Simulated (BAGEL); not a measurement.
# SiP2H6 (SMILES P[SiH2]P): HF/cc-pVDZ (density fitting with qzvpp-jkfit)

What is the energy change on altering one bond length of SiP2H6 at HF/cc-pVDZ (density fitting with qzvpp-jkfit)? 

The calculation is run with BAGEL 1.2.2.

2 further runs of the same task are left out: 2 set aside as unsound or not needed.

**1. The molecule**

The species is SiP2H6 (9 atoms), meant as a singlet with charge 0. SMILES: `P[SiH2]P`. The shape is that of a GFN2-xTB optimisation. This is one conformer, not always the lowest.

Bond lengths: P1–Si2 2.244 Å, Si2–P3 2.244 Å, P1–H4 1.384 Å, P1–H5 1.382 Å, Si2–H6 1.466 Å, Si2–H7 1.472 Å, P3–H8 1.384 Å, P3–H9 1.382 Å. Some angles: P1–Si2–P3 107.6°, P1–Si2–H6 107.2°, P1–Si2–H7 113.4°, P3–Si2–H6 107.2°, P3–Si2–H7 113.4°, Si2–P1–H4 95.6°, Si2–P1–H5 94.5°, Si2–P3–H8 95.6°, Si2–P3–H9 94.5°, H6–Si2–H7 107.7°.

**2. A single-point energy at HF/cc-pVDZ (density fitting with qzvpp-jkfit)**

input.json reads:

```json
{ "bagel": [

{
  "title": "molecule",
  "basis": "cc-pvdz.json",
  "df_basis": "qzvpp-jkfit",
  "angstrom": true,
  "geometry": [
    { "atom": "P", "xyz": [   -1.502380,    0.734570,   -1.096900 ] },
    { "atom": "Si", "xyz": [    0.326950,    0.527530,    0.186000 ] },
    { "atom": "P", "xyz": [   -0.051420,   -1.137600,    1.641770 ] },
    { "atom": "H", "xyz": [   -1.271870,   -0.406230,   -1.846510 ] },
    { "atom": "H", "xyz": [   -0.888480,    1.547490,   -2.030420 ] },
    { "atom": "H", "xyz": [    0.453020,    1.763800,    0.964350 ] },
    { "atom": "H", "xyz": [    1.568430,    0.357860,   -0.587280 ] },
    { "atom": "H", "xyz": [    0.099720,   -2.159820,    0.720430 ] },
    { "atom": "H", "xyz": [    1.266050,   -1.227610,    2.048550 ] }
  ]
},
{
  "title": "hf",
  "charge": 0
},
{
  "title": "print",
  "file": "orbitals.molden",
  "orbitals": true
}

]}
```

The basis set cc-pVDZ is read from a file made from the Basis Set Exchange's data (not shown).

Command:

```
BAGEL_NUM_THREADS=1 BAGEL input.json > input.out
```

Log:

```text
* using 1 threads per process

  ===============================================================
  ===============================================================

  *** Geometry ***

  { "atom" : "P", "xyz" : [     -2.839087,      1.388136,     -2.072841 ] },
  { "atom" : "Si", "xyz" : [      0.617846,      0.996887,      0.351489 ] },
  { "atom" : "P", "xyz" : [     -0.097170,     -2.149752,      3.102496 ] },
  { "atom" : "H", "xyz" : [     -2.403486,     -0.767663,     -3.489398 ] },
  { "atom" : "H", "xyz" : [     -1.678984,      2.924332,     -3.836938 ] },
  { "atom" : "H", "xyz" : [      0.856084,      3.333099,      1.822357 ] },
  { "atom" : "H", "xyz" : [      2.963903,      0.676257,     -1.109798 ] },
  { "atom" : "H", "xyz" : [      0.188443,     -4.081468,      1.361415 ] },
  { "atom" : "H", "xyz" : [      2.392488,     -2.319847,      3.871198 ] },

  Number of auxiliary basis functions:      492

  Since a DF basis is specified, we compute 2- and 3-index integrals:
    o Being stored without compression. Storage requirement is 0.028 GB

  Number of basis functions:       84
  Number of electrons      :       50

    * METHOD: MOLECULE                             0.21

  *** RHF ***

  === Nuclear Repulsion ===
   196.2492261955

      * DIIS with orbital gradients will be used.

  === RHF iteration (cc-pvdz.json) ===
      0       -973.81855434          0.00868575           0.07
      1       -973.88931733          0.00316261           0.07
      2       -973.89744070          0.00117364           0.07
      3       -973.89875527          0.00015769           0.07
      4       -973.89879019          0.00004273           0.07
      5       -973.89879333          0.00001137           0.07
      6       -973.89879351          0.00000274           0.07
      7       -973.89879352          0.00000071           0.07
      8       -973.89879352          0.00000018           0.07
      9       -973.89879352          0.00000005           0.07
     10       -973.89879352          0.00000002           0.08
     11       -973.89879352          0.00000000           0.07
    * SCF iteration converged.

    * Permanent dipole moment:
           (   -0.527479,     0.087203,     0.338047) a.u.

    * METHOD: HF                                   1.01

    * METHOD: PRINT                                0.01

  ===============================================================
```

Wall time 1.4 s (1 thread of Arm Neoverse V2, shared host); peak memory 0.12 GiB.

**3. The distorted shape at the same level**

input.json reads:

```json
{ "bagel" : [

{
  "title" : "molecule",
  "basis" : "cc-pvdz.json",
  "df_basis" : "qzvpp-jkfit",
  "angstrom" : "true",
  "geometry" : [
    { "atom" : "P", "xyz" : [   -1.874785,    0.785466,   -0.864941 ] },
    { "atom" : "Si", "xyz" : [   -0.045455,    0.578426,    0.417959 ] },
    { "atom" : "P", "xyz" : [   -0.423825,   -1.086704,    1.873729 ] },
    { "atom" : "H", "xyz" : [   -1.644275,   -0.355334,   -1.614551 ] },
    { "atom" : "H", "xyz" : [   -1.260885,    1.598386,   -1.798461 ] },
    { "atom" : "H", "xyz" : [    0.080615,    1.814696,    1.196309 ] },
    { "atom" : "H", "xyz" : [    1.568430,    0.357860,   -0.587280 ] },
    { "atom" : "H", "xyz" : [   -0.272685,   -2.108924,    0.952389 ] },
    { "atom" : "H", "xyz" : [    0.893645,   -1.176714,    2.280509 ] }
  ]
},
{
  "title" : "hf"
},
{
  "title" : "print",
  "file" : "orbitals.molden",
  "orbitals" : "true"
}

]}
```

The basis set cc-pVDZ is read from a file made from the Basis Set Exchange's data (not shown).

Command:

```
BAGEL_NUM_THREADS=1 BAGEL input.json > input.out
```

Log:

```text
* using 1 threads per process

  ===============================================================
  ===============================================================

  *** Geometry ***

  { "atom" : "P", "xyz" : [     -3.542830,      1.484316,     -1.634502 ] },
  { "atom" : "Si", "xyz" : [     -0.085898,      1.093067,      0.789828 ] },
  { "atom" : "P", "xyz" : [     -0.800913,     -2.053573,      3.540835 ] },
  { "atom" : "H", "xyz" : [     -3.107229,     -0.671484,     -3.051059 ] },
  { "atom" : "H", "xyz" : [     -2.382727,      3.020512,     -3.398599 ] },
  { "atom" : "H", "xyz" : [      0.152340,      3.429278,      2.260696 ] },
  { "atom" : "H", "xyz" : [      2.963903,      0.676257,     -1.109798 ] },
  { "atom" : "H", "xyz" : [     -0.515300,     -3.985289,      1.799754 ] },
  { "atom" : "H", "xyz" : [      1.688744,     -2.223667,      4.309537 ] },

  Number of auxiliary basis functions:      492

  Since a DF basis is specified, we compute 2- and 3-index integrals:
    o Being stored without compression. Storage requirement is 0.028 GB

  Number of basis functions:       84
  Number of electrons      :       50

    * METHOD: MOLECULE                             0.21

  *** RHF ***

  === Nuclear Repulsion ===
   194.5083653752

      * DIIS with orbital gradients will be used.

  === RHF iteration (cc-pvdz.json) ===
      0       -973.78592318          0.00819893           0.08
      1       -973.85330011          0.00302860           0.07
      2       -973.86122074          0.00116752           0.07
      3       -973.86254376          0.00016126           0.07
      4       -973.86257948          0.00004669           0.07
      5       -973.86258312          0.00001231           0.07
      6       -973.86258335          0.00000304           0.07
      7       -973.86258337          0.00000080           0.07
      8       -973.86258337          0.00000020           0.07
      9       -973.86258337          0.00000006           0.07
     10       -973.86258337          0.00000002           0.07
     11       -973.86258337          0.00000000           0.07
    * SCF iteration converged.

    * Permanent dipole moment:
           (   -0.187494,     0.101221,     0.167559) a.u.

    * METHOD: HF                                   1.02

    * METHOD: PRINT                                0.01

  ===============================================================
```

It took 1.4 s on 1 thread of Arm Neoverse V2, shared host; peak memory 0.12 GiB.

**4. What came out**

At HF/cc-pVDZ (density fitting with qzvpp-jkfit):

| quantity | value |
| --- | --- |
| first shape: total energy | -973.89879 Eh |
| first shape: dipole moment | 1.61 D |
| first shape: HOMO energy | -10.03 eV |
| first shape: LUMO energy | 3.78 eV |
| first shape: HOMO–LUMO gap | 13.81 eV |
| distorted shape: total energy | -973.86258 Eh |
| distorted shape: dipole moment | 0.69 D |
| distorted shape: HOMO energy | -9.88 eV |
| distorted shape: LUMO energy | 2.73 eV |
| distorted shape: HOMO–LUMO gap | 12.61 eV |
| energy change with the Si2–H7 bond stretched from 1.472 to 1.914 Å | 0.985 eV |

With the Si2–H7 bond stretched from 1.472 to 1.914 Å the energy rises by 0.99 eV (22.7 kcal/mol). The first shape isn't relaxed at this level, so the change isn't measured from a minimum.
